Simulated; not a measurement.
**Rock-salt ScN**

Method: PBEsol (PAW).

Settings: plane-wave cutoff 500 eV, 14×14×1 k mesh (along the axes of the cell as run), Fermi–Dirac smearing 0.05 eV, scalar-relativistic PAW data made under PBE.

Cell: relaxed at this level.

```
Item                                  Value
--------------------------------  ---------
surface energy of the (100) face  1.35 J/m²
work function of the (100) face     3.58 eV
```

The slab of 12 atoms is relaxed and unreconstructed.

The computed numbers hold no vibrational or temperature effects.
